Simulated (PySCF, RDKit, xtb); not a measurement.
# C3HP: from the formula to a structure

Task: start from the formula C3HP, draw up candidate structures, narrow them down in stages, and characterise the one that lies lowest at 298.15 K.

Plan: many cheap relaxations first (GFN2-xTB), then density-functional screening, relaxation at B3LYP/6-31G*, vibrations (at GFN2-xTB) and a final energy. The numbers are computed, not measured.

1 further run of the same task is left out (set aside as unsound or not needed).

## (1) Candidates

A program enumerates the bonding patterns with one Lewis structure each (two rings at most, one unusual centre or charged pair), with their diastereomers. O–O, O–halogen and N–halogen bonds and N–N–N chains are not drawn. That gives 11 candidates. 2 of the candidates (c183, c816) got no start in the search below.

```csv
label,SMILES,spin
c041,[C]1C2=P[C@H]12,singlet
c225,C1=C2P=C12,singlet
c337,[C]=CC#P,singlet
c359,[C]=C=C=P,triplet
c460,C#CC#P,singlet
c521,[C]1C2=P[C@H]12,triplet
c579,[C-]#[P+]C#C,singlet
c591,[C]=C1C=P1,singlet
c763,[C]=C=C=P,singlet
```

Candidates are built by distance geometry, with a force field where one applies, in up to four conformers (letters a to d). 4 starts with atoms placed at random are added, to find patterns that the rules miss.

**Question.** With final energies at CCSD(T)/def2-SVP + MP2/def2-TZVPP - MP2/def2-SVP, which structure will this search put lowest in free energy, and by what margin?

| quantity | value |
| --- | --- |
| lowest structure found | C#CC#P, singlet |
| next finalist | [C]=CC#P, singlet, 48.9 kcal/mol higher in G |
| share at equilibrium, among the finalists | 100.0 % |
| lowest excitation (TD-CAM-B3LYP/def2-SVPD) | 3.30 eV (f = 0.000) |
| lowest triplet excitation, same level, Tamm-Dancoff | 2.53 eV |

`C#CC#P` comes out lowest. The margin of 48.9 kcal/mol over the next finalist is beyond the usual error of the last level; it says nothing of structures that weren't ranked. GFN2-xTB, HF/STO-3G, r2SCAN-D4/def2-SVP, B3LYP/6-31G*, HF/def2-SVP and MP2/def2-SVP already put its bonding pattern lowest among the structures in one piece. A large T1 diagnostic among the finalists warns that one reference determinant may not suffice. It concerns: the finalist C1=C2P=C12 (singlet). Lowest found is not proven lowest: the search is finite, and each finalist counts with one conformer.
